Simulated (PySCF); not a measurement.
## What builds the first ionisation energy along group 16

Calculated with PySCF 2.14 from differences of total energies of unrestricted determinants, without spin-orbit coupling. Each column adds one step, in eV (sums use unrounded values): valence MP2, valence CCSD, valence triples, then the next inner shell at CCSD(T) (O 1s, S 2s 2p, Se 3s 3p 3d, Te 4s 4p 4d, Po 5s 5p 5d). References (NIST) marked * lie between the lowest fine-structure levels; the others compare directly ((s) semi-empirical, (t) theoretical).

```
                                                                                                                              element     UHF  + MP2  + CCSD  + (T)  + inner shell     sum  reference
                        O [He] 2s2 2p4 → [He] 2s2 2p3 (x2c-TZVPPall with one added diffuse shell each of s, p, d type, spin-free X2C)  12.015  1.262   0.038  0.041          0.008  13.365     13.608
                        S [Ne] 3s2 3p4 → [Ne] 3s2 3p3 (x2c-TZVPPall with one added diffuse shell each of s, p, d type, spin-free X2C)   9.222  0.738   0.106  0.036          0.005  10.107     10.336
             Se [Ar] 3d10 4s2 4p4 → [Ar] 3d10 4s2 4p3 (x2c-TZVPPall with one added diffuse shell each of s, p, d type, spin-free X2C)   8.542  0.677   0.112  0.030          0.029   9.390      9.635
          Te [Kr] 4d10 5s2 5p4 → [Kr] 4d10 5s2 5p3 (x2c-TZVPPall with one added diffuse shell each of s, p, d, f type, spin-free X2C)   7.761  0.606   0.123  0.030          0.050   8.569      8.749
Po [Xe] 4f14 5d10 6s2 6p4 → [Xe] 4f14 5d10 6s2 6p3 (x2c-TZVPPall with one added diffuse shell each of s, p, d, f type, spin-free X2C)   7.297  0.623   0.121  0.030          0.061   8.132    8.418 *
```

What remains against the references is mostly basis incompleteness and, for starred values, spin-orbit coupling.

These are valence bases, so the inner-shell step is incomplete.
